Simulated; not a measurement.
## Molecular dynamics of CH₃N₂

Input:

```yaml
crystal:
  periodic: [false, false, false]
  atoms:
    - { symbol: H, position_ang: [0.1086, -0.0355, -0.3091] }
    - { symbol: "N", position_ang: [0.2987, -1.1653, 0.3828] }
    - { symbol: C, position_ang: [-0.1785, 1.2347, -0.803] }
    - { symbol: "N", position_ang: [-0.4394, 2.2779, -1.1758] }
    - { symbol: H, position_ang: [0.8389, -0.8845, 1.1963] }
    - { symbol: H, position_ang: [-0.6285, -1.4274, 0.7089] }
magnetization:
  spin_polarized: true
  initial_magnetization: 1
basis:
  gaussian: { orbitals: "6-31G" }
hamiltonian:
  xc: pbe0
  dispersion: d4
md:
  timestep: 0.5
  n_steps: 150
  ensemble: nve
  temperature: 100.0
  initial_velocities: maxwell_boltzmann
  seed: 611111
```

Command:

```bash
$ dft run input.yaml --threads 1 --pin off --max-ram 2048MiB --backend cpu --events-out ev --progress --plain --runs-dir out
```

It starts from a rough guess of a transition structure, not a stationary point.

Output, in part (step lines, the closing report, with atoms numbered from 0):

```
md step     0: t =     0.00 fs  T =   100.0 K  F+E_penalty+E_count = -4055.68664182 eV  E_kin = 0.051704 eV  conserved = -4055.63493782 eV  (30 SCF iters)
md step     1: t =     0.50 fs  T =   119.1 K  F+E_penalty+E_count = -4055.69636921 eV  E_kin = 0.061599 eV  conserved = -4055.63477002 eV  (30 SCF iters)
md step     2: t =     1.00 fs  T =   180.9 K  F+E_penalty+E_count = -4055.72826863 eV  E_kin = 0.093540 eV  conserved = -4055.63472907 eV  (29 SCF iters)
md step     3: t =     1.50 fs  T =   286.3 K  F+E_penalty+E_count = -4055.78294399 eV  E_kin = 0.148054 eV  conserved = -4055.63488975 eV  (36 SCF iters)
md step     4: t =     2.00 fs  T =   430.5 K  F+E_penalty+E_count = -4055.85784574 eV  E_kin = 0.222560 eV  conserved = -4055.63528574 eV  (35 SCF iters)
md step     5: t =     2.50 fs  T =   601.5 K  F+E_penalty+E_count = -4055.94687581 eV  E_kin = 0.310995 eV  conserved = -4055.63588090 eV  (36 SCF iters)
md step     6: t =     3.00 fs  T =   782.2 K  F+E_penalty+E_count = -4056.04103638 eV  E_kin = 0.404415 eV  conserved = -4055.63662138 eV  (37 SCF iters)
[... lines left out ...]
Total energy: -4055.87642807 eV, -149.0507095596 hartree
Atom 0 at    -0.097870     0.440118    -0.772795 Å, force     1.119493    -6.851656     1.873599 eV/Å
Atom 1 at     0.327018    -1.441230     0.637445 Å, force     0.688928    -0.132049     0.682595 eV/Å
Atom 2 at    -0.230570     1.343084    -1.040171 Å, force    -2.268310    12.519614    -2.372822 eV/Å
Atom 3 at    -0.459020     2.533179    -1.207944 Å, force     1.178103    -5.779680     0.607132 eV/Å
Atom 4 at     1.117490    -1.455317     1.358852 Å, force    -0.983285    -0.072431    -0.830993 eV/Å
Atom 5 at    -0.201044    -2.336699     0.744247 Å, force     0.265071     0.316202     0.040488 eV/Å
Dipole moment:     0.212709    -1.036633     0.494574 e Å
```

The steps, from the saved trajectory:

```csv
time (fs),T (K),potential energy less start (eV),conserved less start (meV/atom)
0.0,100,0.000,0.00
2.5,601,-0.260,-0.16
5.0,1114,-0.531,-1.08
7.5,429,-0.167,0.47
10.0,1073,-0.508,-0.90
12.5,108,-0.003,0.29
15.0,1018,-0.479,-0.72
17.5,577,-0.246,0.05
20.0,1175,-0.563,-1.15
22.5,874,-0.402,-0.29
25.0,303,-0.104,0.14
27.5,1046,-0.492,-0.39
30.0,904,-0.421,-0.95
32.5,1114,-0.532,-1.27
35.0,992,-0.463,-0.31
37.5,473,-0.192,0.18
40.0,1547,-0.755,-1.18
42.5,486,-0.193,1.16
45.0,1405,-0.682,-1.20
47.5,392,-0.150,0.15
50.0,1063,-0.501,-0.47
52.5,589,-0.252,0.23
55.0,1501,-0.735,-1.89
57.5,514,-0.214,0.08
60.0,616,-0.267,0.02
62.5,1338,-0.651,-1.86
65.0,716,-0.321,-0.50
67.5,940,-0.437,-0.45
70.0,370,-0.138,0.23
72.5,1497,-0.732,-1.60
75.0,477,-0.190,0.86
```

All steps were run. The conserved energy stayed within 2.2 meV per atom of its start (net change 0.86 meV per atom), so the integration is sound. The system heated up, since it started high on the potential surface and ran downhill. A run of 0.075 ps of so small a system gives no equilibrium averages. Limits of this set-up: no polarisation functions.

The step under study would form H1–C3 and break H1–N2. These pairs go: H1–C3 1.39 → 0.95 Å, H1–N2 1.34 → 2.39 Å. In the last frame they stand as after the step (other bonds may differ from the relaxed reactants and products). It ends as H2N + HCN (or HNC). Pairs count as bonded within 1.25 times the sum of covalent radii (0.12 Å more for H–H).

Last frame:

```xyz
6
Properties=species:S:1:pos:R:3
H -0.098 0.440 -0.773
N 0.327 -1.441 0.637
C -0.231 1.343 -1.040
N -0.459 2.533 -1.208
H 1.117 -1.455 1.359
H -0.201 -2.337 0.744
```

The run took 7.1 min on 1 thread of AMD EPYC (Zen 3), on a shared host, peak memory 0.11 GiB.
